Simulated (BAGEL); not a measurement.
# One shape, several levels: singlet [SiN2H5]−

Aim: a comparison of 6 runs (HF/6-31G*, HF/def2-SVPD, B3LYP/6-31G*, B3LYP/def2-SVPD, PBE0/def2-SVPD, RI-MP2/def2-SVPD) of singlet [SiN2H5]−. 

Program for the calculation: BAGEL 1.2.2.

## Step 1: The system as given

[SiN2H5]− has 8 atoms, charge -1, and is taken as a singlet. SMILES of the parent species: `N[SiH]N`. The shape is that of a PBE0-D4/def2-TZVP optimisation. This is one conformer, not always the lowest. That shape belongs to the parent species and isn't relaxed for this state.

Bond lengths: N1–Si2 1.713 Å, Si2–N3 1.720 Å, N1–H4 1.008 Å, N1–H5 1.005 Å, Si2–H6 1.504 Å, N3–H7 1.008 Å, N3–H8 1.008 Å. Angles: N1–Si2–N3 106.1°, N1–Si2–H6 117.2°, N3–Si2–H6 103.6°, Si2–N1–H4 122.2°, Si2–N1–H5 121.8°, Si2–N3–H7 120.2°, Si2–N3–H8 119.6°, H4–N1–H5 112.8°, H7–N3–H8 111.5°.

## Step 2: The energy at HF/6-31G(d) (density fitting with qzvpp-jkfit, spherical functions) (run 1)

File input.json:

```json
{ "bagel": [

{
  "title": "molecule",
  "basis": "6-31gs.json",
  "df_basis": "qzvpp-jkfit",
  "angstrom": true,
  "geometry": [
    { "atom": "N", "xyz": [      -1.027000,       0.622100,      -0.768300 ] },
    { "atom": "Si", "xyz": [       0.527700,       0.579900,      -0.050700 ] },
    { "atom": "N", "xyz": [       0.789500,      -1.052600,       0.425100 ] },
    { "atom": "H", "xyz": [      -1.817900,       0.144500,      -0.364600 ] },
    { "atom": "H", "xyz": [      -1.296600,       1.349400,      -1.406800 ] },
    { "atom": "H", "xyz": [       0.716400,       1.354100,       1.225100 ] },
    { "atom": "H", "xyz": [       0.730800,      -1.794000,      -0.255200 ] },
    { "atom": "H", "xyz": [       1.468900,      -1.260500,       1.139500 ] }
  ]
},

{ "title": "hf", "charge": -1 },

{ "title": "print", "file": "orbitals.molden", "orbitals": true }

]}
```

The basis set 6-31G* is read from a file made from the Basis Set Exchange's data (not shown).

On the command line:

```console
$ BAGEL_NUM_THREADS=1 BAGEL input.json > input.out
```

The log of the run:

```text
* using 1 threads per process

  ===============================================================
  ===============================================================

  *** Geometry ***

  { "atom" : "N", "xyz" : [     -1.940749,      1.175599,     -1.451877 ] },
  { "atom" : "Si", "xyz" : [      0.997208,      1.095852,     -0.095809 ] },
  { "atom" : "N", "xyz" : [      1.491939,     -1.989126,      0.803323 ] },
  { "atom" : "H", "xyz" : [     -3.435333,      0.273065,     -0.688994 ] },
  { "atom" : "H", "xyz" : [     -2.450219,      2.549996,     -2.658467 ] },
  { "atom" : "H", "xyz" : [      1.353800,      2.558878,      2.315103 ] },
  { "atom" : "H", "xyz" : [      1.381012,     -3.390169,     -0.482258 ] },
  { "atom" : "H", "xyz" : [      2.775819,     -2.382000,      2.153343 ] },

  Number of auxiliary basis functions:      372

  Since a DF basis is specified, we compute 2- and 3-index integrals:
    o Being stored without compression. Storage requirement is 0.009 GB

  Number of basis functions:       56
  Number of electrons      :       33

    * METHOD: MOLECULE                             0.12

  *** RHF ***

  === Nuclear Repulsion ===
   111.0287109078

      * DIIS with orbital gradients will be used.

  === RHF iteration (6-31gs.json) ===
      0       -400.35482613          0.03401219           0.02
      1       -400.56019016          0.01959027           0.02
      2       -400.65516688          0.00189925           0.02
      3       -400.65720488          0.00034509           0.02
      4       -400.65733004          0.00014477           0.02
      5       -400.65736273          0.00006289           0.02
      6       -400.65736785          0.00002176           0.02
      7       -400.65736856          0.00000661           0.02
      8       -400.65736863          0.00000182           0.02
      9       -400.65736863          0.00000067           0.02
     10       -400.65736863          0.00000029           0.02
     11       -400.65736863          0.00000008           0.02
     12       -400.65736863          0.00000003           0.02
     13       -400.65736863          0.00000001           0.02
     14       -400.65736863          0.00000001           0.02
    * SCF iteration converged.

    * Permanent dipole moment:
           (    1.238647,     1.312857,    -0.379227) a.u.

    * METHOD: HF                                   0.37

    * METHOD: PRINT                                0.01

  ===============================================================
```

Run time: 0.62 s. Hardware: 1 thread of Arm Neoverse V1, shared host.

## Step 3: A single-point energy at HF/def2-SVPD (density fitting with qzvpp-jkfit) (run 2)

File hf.json:

```json
{ "bagel": [

{
  "title": "molecule",
  "basis": "def2-svpd.json",
  "df_basis": "qzvpp-jkfit",
  "angstrom": "true",
  "geometry": [
    { "atom": "N", "xyz": [   -1.027000,    0.622100,   -0.768300 ] },
    { "atom": "Si", "xyz": [    0.527700,    0.579900,   -0.050700 ] },
    { "atom": "N", "xyz": [    0.789500,   -1.052600,    0.425100 ] },
    { "atom": "H", "xyz": [   -1.817900,    0.144500,   -0.364600 ] },
    { "atom": "H", "xyz": [   -1.296600,    1.349400,   -1.406800 ] },
    { "atom": "H", "xyz": [    0.716400,    1.354100,    1.225100 ] },
    { "atom": "H", "xyz": [    0.730800,   -1.794000,   -0.255200 ] },
    { "atom": "H", "xyz": [    1.468900,   -1.260500,    1.139500 ] }
  ]
},
{
  "title": "hf",
  "charge": -1
},
{
  "title": "print",
  "file": "orbitals.molden",
  "orbitals": "true"
}

]}
```

The basis set def2-SVPD is read from a file made from the Basis Set Exchange's data (not shown).

On the command line:

```console
$ BAGEL_NUM_THREADS=1 BAGEL hf.json > hf.out
```

The log of the run:

```text
* using 1 threads per process

  ===============================================================
  ===============================================================

  *** Geometry ***

  { "atom" : "N", "xyz" : [     -1.940749,      1.175599,     -1.451877 ] },
  { "atom" : "Si", "xyz" : [      0.997208,      1.095852,     -0.095809 ] },
  { "atom" : "N", "xyz" : [      1.491939,     -1.989126,      0.803323 ] },
  { "atom" : "H", "xyz" : [     -3.435333,      0.273065,     -0.688994 ] },
  { "atom" : "H", "xyz" : [     -2.450219,      2.549996,     -2.658467 ] },
  { "atom" : "H", "xyz" : [      1.353800,      2.558878,      2.315103 ] },
  { "atom" : "H", "xyz" : [      1.381012,     -3.390169,     -0.482258 ] },
  { "atom" : "H", "xyz" : [      2.775819,     -2.382000,      2.153343 ] },

  Number of auxiliary basis functions:      372

  Since a DF basis is specified, we compute 2- and 3-index integrals:
    o Being stored without compression. Storage requirement is 0.032 GB

  Number of basis functions:      104
  Number of electrons      :       33

    * METHOD: MOLECULE                             0.15

  *** RHF ***

  === Nuclear Repulsion ===
   111.0287109078

      * DIIS with orbital gradients will be used.

  === RHF iteration (def2-svpd.json) ===
      0       -400.23529784          0.02391947           0.04
      1       -400.42088370          0.01744509           0.04
      2       -400.53867285          0.00165496           0.04
      3       -400.54178754          0.00033423           0.04
      4       -400.54202296          0.00012350           0.04
      5       -400.54207966          0.00005259           0.04
      6       -400.54208855          0.00001923           0.04
      7       -400.54208964          0.00000861           0.04
      8       -400.54208979          0.00000376           0.04
      9       -400.54208982          0.00000149           0.04
     10       -400.54208983          0.00000071           0.04
     11       -400.54208983          0.00000029           0.04
     12       -400.54208983          0.00000011           0.04
     13       -400.54208983          0.00000005           0.04
     14       -400.54208983          0.00000002           0.04
     15       -400.54208983          0.00000001           0.04
    * SCF iteration converged.

    * Permanent dipole moment:
           (    1.291235,     1.460343,    -0.481013) a.u.

    * METHOD: HF                                   0.79

    * METHOD: PRINT                                0.03

  ===============================================================
```

It took 1.1 s on 1 thread of Arm Neoverse V1, shared host; peak memory 0.11 GiB.

Runs 3 to 4 aren't shown in full; the table further down has their settings and results.

## Step 4: The energy at PBE0/def2-SVPD (density fitting with qzvpp-jkfit) (run 5)

File input.json:

```json
{ "bagel" : [

{
  "title" : "molecule",
  "basis" : "def2-svpd.json",
  "df_basis" : "qzvpp-jkfit",
  "angstrom" : true,
  "geometry" : [
    { "atom" : "N", "xyz" : [      -1.027000,       0.622100,      -0.768300 ] },
    { "atom" : "Si", "xyz" : [       0.527700,       0.579900,      -0.050700 ] },
    { "atom" : "N", "xyz" : [       0.789500,      -1.052600,       0.425100 ] },
    { "atom" : "H", "xyz" : [      -1.817900,       0.144500,      -0.364600 ] },
    { "atom" : "H", "xyz" : [      -1.296600,       1.349400,      -1.406800 ] },
    { "atom" : "H", "xyz" : [       0.716400,       1.354100,       1.225100 ] },
    { "atom" : "H", "xyz" : [       0.730800,      -1.794000,      -0.255200 ] },
    { "atom" : "H", "xyz" : [       1.468900,      -1.260500,       1.139500 ] }
  ]
},

{ "title" : "ks", "xc_func" : "pbe0", "charge" : -1 },

{ "title" : "print", "file" : "orbitals.molden", "orbitals" : true }

]}
```

The basis set def2-SVPD is read from a file made from the Basis Set Exchange's data (not shown).

On the command line:

```console
$ BAGEL_NUM_THREADS=1 BAGEL input.json > input.out
```

The log of the run:

```text
* using 1 threads per process

  ===============================================================
  ===============================================================

  *** Geometry ***

  { "atom" : "N", "xyz" : [     -1.940749,      1.175599,     -1.451877 ] },
  { "atom" : "Si", "xyz" : [      0.997208,      1.095852,     -0.095809 ] },
  { "atom" : "N", "xyz" : [      1.491939,     -1.989126,      0.803323 ] },
  { "atom" : "H", "xyz" : [     -3.435333,      0.273065,     -0.688994 ] },
  { "atom" : "H", "xyz" : [     -2.450219,      2.549996,     -2.658467 ] },
  { "atom" : "H", "xyz" : [      1.353800,      2.558878,      2.315103 ] },
  { "atom" : "H", "xyz" : [      1.381012,     -3.390169,     -0.482258 ] },
  { "atom" : "H", "xyz" : [      2.775819,     -2.382000,      2.153343 ] },

  Number of auxiliary basis functions:      372

  Since a DF basis is specified, we compute 2- and 3-index integrals:
    o Being stored without compression. Storage requirement is 0.032 GB

  Number of basis functions:      104
  Number of electrons      :       33

    * METHOD: MOLECULE                             0.15

  *** Kohn-Sham DFT ***

    * Removing 13387 points whose weight is below 1.00e-10
    * Grid points: 105861

  === Nuclear Repulsion ===
   111.0287109078

       - DIIS with orbital gradients will be used.

  === KS iteration (pbe0 / def2-svpd.json) ===
      0       -378.78890934          0.11054905           0.33
      1       -381.23830091          0.14137134           0.33
      2       -389.54932797          0.11435230           0.32
      3       -399.79160258          0.05750765           0.33
      4       -401.35956382          0.02142741           0.32
      5       -401.54625090          0.00904216           0.32
      6       -401.56943864          0.00573046           0.32
      7       -401.58063136          0.00228428           0.33
      8       -401.58293876          0.00064841           0.32
      9       -401.58310587          0.00026165           0.32
     10       -401.58313878          0.00002150           0.33
     11       -401.58313894          0.00001073           0.33
     12       -401.58313895          0.00001040           0.33
     13       -401.58313900          0.00000131           0.33
     14       -401.58313900          0.00000035           0.34
     15       -401.58313900          0.00000023           0.34
     16       -401.58313900          0.00000005           0.34
     17       -401.58313900          0.00000002           0.34
     18       -401.58313900          0.00000000           0.33
    * SCF iteration converged.

    * Permanent dipole moment:
           (    1.005233,     1.376301,    -0.434772) a.u.

    * METHOD: KS                                   6.86

    * METHOD: PRINT                                0.03

  ===============================================================
```

It took 7.2 s on 1 thread of Arm Neoverse V1, shared host; peak memory 0.49 GiB.

## Step 5: A single-point energy at RI-MP2/def2-SVPD (density fitting with qzvpp-jkfit) (run 6)

File input.json:

```json
{ "bagel": [

{
  "title": "molecule",
  "basis": "def2-svpd.json",
  "df_basis": "qzvpp-jkfit",
  "angstrom": "true",
  "geometry": [
    { "atom": "N", "xyz": [   -1.027000,    0.622100,   -0.768300 ] },
    { "atom": "Si", "xyz": [    0.527700,    0.579900,   -0.050700 ] },
    { "atom": "N", "xyz": [    0.789500,   -1.052600,    0.425100 ] },
    { "atom": "H", "xyz": [   -1.817900,    0.144500,   -0.364600 ] },
    { "atom": "H", "xyz": [   -1.296600,    1.349400,   -1.406800 ] },
    { "atom": "H", "xyz": [    0.716400,    1.354100,    1.225100 ] },
    { "atom": "H", "xyz": [    0.730800,   -1.794000,   -0.255200 ] },
    { "atom": "H", "xyz": [    1.468900,   -1.260500,    1.139500 ] }
  ]
},
{ "title": "hf", "charge": -1 },
{ "title": "mp2", "charge": -1, "ncore": 7 }

]}
```

The basis set def2-SVPD is read from a file made from the Basis Set Exchange's data (not shown).

On the command line:

```console
$ BAGEL_NUM_THREADS=1 BAGEL input.json > input.out
```

The log of the run:

```text
* using 1 threads per process

  ===============================================================
  ===============================================================

  *** Geometry ***

  { "atom" : "N", "xyz" : [     -1.940749,      1.175599,     -1.451877 ] },
  { "atom" : "Si", "xyz" : [      0.997208,      1.095852,     -0.095809 ] },
  { "atom" : "N", "xyz" : [      1.491939,     -1.989126,      0.803323 ] },
[... 4 lines of this table left out ...]
  { "atom" : "H", "xyz" : [      2.775819,     -2.382000,      2.153343 ] },

  Number of auxiliary basis functions:      372

  Since a DF basis is specified, we compute 2- and 3-index integrals:
    o Being stored without compression. Storage requirement is 0.032 GB

  Number of basis functions:      104
  Number of electrons      :       33

    * METHOD: MOLECULE                             0.15

  *** RHF ***

  === Nuclear Repulsion ===
   111.0287109078

      * DIIS with orbital gradients will be used.

  === RHF iteration (def2-svpd.json) ===
      0       -400.23529784          0.02391947           0.04
      1       -400.42088370          0.01744509           0.04
      2       -400.53867285          0.00165496           0.04
[... 12 lines of this table left out ...]
     15       -400.54208983          0.00000001           0.04
    * SCF iteration converged.

    * Permanent dipole moment:
           (    1.291235,     1.460343,    -0.481013) a.u.

    * METHOD: HF                                   0.78

  *** RHF ***

  === Nuclear Repulsion ===
   111.0287109078

      * DIIS with orbital gradients will be used.

  === RHF iteration (def2-svpd.json) ===
      0       -400.54208983          0.00000000           0.04
    * SCF iteration converged.

    * Permanent dipole moment:
           (    1.291236,     1.460343,    -0.481013) a.u.

  === DF-MP2 calculation ===

    * freezing 7 orbitals
    * 3-index integral transformation done
    * assembly done

      MP2 correlation energy:   -0.4874930356      0.03

      MP2 total energy:       -401.0295828679

    * METHOD: MP2                                  0.13

  ===============================================================
```

Wall time 1.2 s (1 thread of Arm Neoverse V1, shared host); peak memory 0.11 GiB.

## Step 6: All runs side by side

```tsv
run	level	frozen core orbitals	energy (Eh)	HOMO energy (eV)	LUMO energy (eV)	HOMO–LUMO gap (eV)	wall time
1	HF/6-31G* (density fitting with qzvpp-jkfit, spherical functions)	–	-400.657369	0.91	10.36	9.45	0.62 s
2	HF/def2-SVPD (density fitting with qzvpp-jkfit)	–	-400.542090	0.31	6.94	6.62	1.1 s
3	B3LYP/6-31G* (density fitting with qzvpp-jkfit, spherical functions)	–	-401.961409	3.21	6.95	3.74	4.8 s
4	B3LYP/def2-SVPD (density fitting with qzvpp-jkfit)	–	-401.861722	2.11	4.54	2.43	7.8 s
5	PBE0/def2-SVPD (density fitting with qzvpp-jkfit)	–	-401.583139	2.03	4.83	2.80	7.2 s
6	RI-MP2/def2-SVPD (density fitting with qzvpp-jkfit)	7	-401.029583	–	–	–	1.2 s
```

## Step 7: Outcome

```
                                          quantity          value
                               run 6: total energy  -401.02958 Eh
run 6: correlation energy (7 core orbitals frozen)     -487.5 mEh
```

In words: Among the like runs compared (one geometry, species and surroundings), the HOMO–LUMO gap runs from 2.43 eV (B3LYP/def2-SVPD) to 9.45 eV (HF/6-31G*). The two ends differ in method and basis. The empty levels of an anion lie above zero and hang on the basis. Totals of different functionals can't be ranked against each other. In runs 1, 2, 3, 4, 5 the HOMO lies above zero, so the outermost electron may be held by the basis alone. All runs together took 23 s, the longest 7.8 s.
